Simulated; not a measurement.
Input (wB97X-V/def2-TZVP):

Input:
```yaml
crystal:
  periodic: [false, false, false]
  atoms:
    - {symbol: C, position_ang: [1.04927885, -0.58527834, 0.04637878]}
    - {symbol: C, position_ang: [-0.00995392, 0.50709806, 0.03465196]}
    - {symbol: O, position_ang: [-1.29849738, 0.08458737, -0.10215282]}
    - {symbol: H, position_ang: [0.03307897, 1.12810814, 0.95086167]}
    - {symbol: H, position_ang: [0.17606814, 1.24831543, -0.76718230]}
    - {symbol: H, position_ang: [2.04743003, -0.15600391, 0.15948807]}
    - {symbol: H, position_ang: [0.87458400, -1.27550716, 0.87275301]}
    - {symbol: H, position_ang: [1.02086827, -1.15252975, -0.88488227]}
basis:
  gaussian:
    orbitals: def2-TZVP
hamiltonian:
  xc: {name: wB97X-V}
magnetization: {spin_polarized: true, initial_magnetization: 1}
relax: {f_tol: 0.003, max_steps: 100}
```

End of the output:

```
mean field: 0.66 GiB planned
mean field evaluation 96: about -4200.8823 eV, gradient 2.8e-4 eV
mean field -4200.88228590 eV, -154.3795765465 hartree, gradient 9.0e-6 eV, S^2 0.753851; 2 other end points of the search recorded, 0 dependent functions left out
the calculation of the forces begins
reference -4200.88228438 eV, -154.3795764908 hartree; 13, 12 occupied and 110, 111 virtual orbitals, 731 factors
Total energy: -4200.88228438 eV, -154.3795764908 hartree
Atom 0 at     1.049630    -0.584279     0.046478 Å, force     0.000495     0.001765     0.000165 eV/Å
Atom 1 at    -0.005342     0.511991     0.035378 Å, force     0.002685    -0.002932     0.000018 eV/Å
Atom 2 at    -1.295164     0.080075    -0.102191 Å, force    -0.002088     0.000394    -0.000146 eV/Å
Atom 3 at     0.030405     1.126968     0.955146 Å, force    -0.000001     0.000029    -0.000858 eV/Å
Atom 4 at     0.174149     1.247810    -0.771964 Å, force    -0.000143    -0.000090     0.000841 eV/Å
Atom 5 at     2.051042    -0.157524     0.159682 Å, force    -0.001110    -0.001277    -0.000182 eV/Å
Atom 6 at     0.870752    -1.274761     0.874601 Å, force     0.000189     0.001147    -0.001220 eV/Å
Atom 7 at     1.017385    -1.151491    -0.887214 Å, force    -0.000027     0.000965     0.001381 eV/Å
Dipole moment:     0.405646     0.143180     0.043779 e Å
```

This is the ethoxy radical in its ²A″ state. The relaxation started with Cs symmetry and kept it, and the run computed no frequencies, so the structure may be a saddle point rather than a minimum. It need not be the lowest isomer of its formula.
